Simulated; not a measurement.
Molecule: C6H12S, net charge 0, singlet state. SMILES: SC1CCCCC1
Coordinates optimised at B3LYP-D3(BJ)/def2-TZVP:
```
C
H 1 1.0950
C 1 1.5285 2 108.69
H 3 1.0909 1 109.80 2 58.26
H 3 1.0956 4 106.73 1 -117.54
C 1 1.5285 2 108.69 3 -121.46
H 6 1.0909 1 109.80 2 -58.26
H 6 1.0956 7 106.73 1 117.54
C 6 1.5316 7 110.84 8 119.05
H 9 1.0926 6 109.75 7 -59.66
H 9 1.0957 10 106.53 6 -118.03
C 9 1.5288 10 110.49 11 -118.54
H 12 1.0926 9 110.29 10 60.01
H 12 1.0958 13 106.63 9 118.42
C 12 1.5288 13 110.29 14 118.42
H 15 1.0926 12 110.49 13 -60.01
H 15 1.0957 16 106.53 3 118.03
S 1 1.8334 2 102.51 3 119.27
H 18 1.3444 1 96.45 2 -180.00
```


Quantity: enthalpy of formation at 298 K (from the atomisation energy, B3LYP-D3(BJ)/def2-TZVP harmonic zero-point and thermal terms from the program, and the atoms' enthalpies of formation in the G2/97 table; no spin-orbit terms, and no core term in the frozen-core levels), in kcal/mol. Cores are frozen in the correlated levels unless marked. UHF or UKS for open shells. No spin-orbit coupling. Non-relativistic. The coupled-cluster limit lacks core correlation, which all-electron functionals hold. CBS marks a two-point X^-3 extrapolation of the correlation energy; Hartree-Fock from the larger set. [CCSD(T)-MP2]/basis is that difference in the basis named.

Measured: -23.0 kcal/mol (CRC Handbook, as tabulated in the package chemicals); it holds spin-orbit and relativistic effects, and any other conformers, which these rows lack, and core correlation, which the frozen-core levels lack. This is an older compilation, not checked against later work.

```json
[
 {"level": "HF/STO-3G", "program": "unnamed code", "enthalpy of formation at 298 K (kcal/mol)": "88.0", "error against measurement": "111.0"},
 {"level": "revPBE-D4/def2-TZVPD", "program": "unnamed code + dftd4", "enthalpy of formation at 298 K (kcal/mol)": "-20.7", "error against measurement": "2.3"},
 {"level": "BHLYP/def2-TZVPD", "program": "unnamed code", "enthalpy of formation at 298 K (kcal/mol)": "34.5", "error against measurement": "57.5"},
 {"level": "CAM-B3LYP-D4/def2-TZVPD", "program": "unnamed code + dftd4", "enthalpy of formation at 298 K (kcal/mol)": "-25.9", "error against measurement": "-2.9"},
 {"level": "MP2/6-31G", "program": "unnamed code", "enthalpy of formation at 298 K (kcal/mol)": "228.4", "error against measurement": "251.4"},
 {"level": "RI-MP2/CBS(aug-cc-pV(T+d)Z,aug-cc-pV(Q+d)Z)", "program": "unnamed code", "enthalpy of formation at 298 K (kcal/mol)": "-44.0", "error against measurement": "-21.0"},
 {"level": "RI-MP2/CBS(aug-cc-pV(T+d)Z,aug-cc-pV(Q+d)Z)+[CCSD(T)-MP2]/aug-cc-pV(T+d)Z", "program": "unnamed code", "enthalpy of formation at 298 K (kcal/mol)": "-22.0", "error against measurement": "1.0"}
]
```
